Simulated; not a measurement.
Cohesive energy of ZrO2 (P2₁/c, No. 14) at several levels of theory

No measured value is used here.

| level (code) | value (eV/atom) | cell (Å³/atom) |
|---|---|---|
| LDA | 8.84 | 11.35 |
| PBE | … | 12.02 |
| PBE-D3(BJ) | 7.82 | 11.78 |
| r²SCAN | 7.53 | 11.80 |
| HSE06 | 7.32 | 11.71 |

**Question.** Fill in the missing entries.

**Answer.** 
- PBE, value (eV/atom): 7.57

Free atoms are spin-polarised, in the lowest state found; at levels without +SOC their spin–orbit coupling is left out. The Zr atom was started with a moment of 2 μB under LDA and r²SCAN, but 4 μB under PBE (also used for PBE-D3(BJ)) and HSE06. The real atom's ground state is a triplet (2 μB), so part of the differences between levels can come from the atom.  HSE06: the free atom's electronic state is in doubt. Each level is taken at its own relaxed cell. Cutoffs and k meshes differ between the levels. The program's density-functional and Hartree–Fock values are scalar-relativistic unless marked +SOC, with PAW data made under PBE.
